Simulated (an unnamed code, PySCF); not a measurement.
BCl2 (SMILES Cl[B]Cl, multiplicity 2): values from several kinds of calculation

```tsv
quantity	value	level	conditions
dipole moment	0.23 D	CAM-B3LYP/def2-TZVPD, PySCF	[1]
dipole moment	0.11 D	M06-2X/def2-TZVPD, PySCF	[2]
dipole moment	0.35 D	PBE/def2-TZVPD, PySCF	[2]
dipole moment	0.26 D	r2SCAN/def2-TZVPD, PySCF	[1]
mean static polarisability	44.3 bohr³	CAM-B3LYP/def2-TZVPD, PySCF	[1]
mean static polarisability	44.0 bohr³	M06-2X/def2-TZVPD, PySCF	[2]
mean static polarisability	47.0 bohr³	PBE/def2-TZVPD, PySCF	[2]
mean static polarisability	44.7 bohr³	r2SCAN/def2-TZVPD, PySCF	[1]
atomisation energy	204.6 kcal/mol	CCSD(T)/CBS(cc-pV(Q+d)Z,cc-pV(5+d)Z) + [CCSDT(Q) - CCSD(T)]/cc-pV(T+d)Z + core + X2C, the unnamed code	[3]
```

[1] gas phase, geometry PBE0-D3(BJ)/def2-TZVP. [2] gas phase, geometry r2SCAN-D4/def2-TZVP. [3] electronic, to ground-state atoms. No spin-orbit coupling.

Each value carries the errors of the level beside it; levels differ from row to row.

The unnamed code is a program for electronic structure.
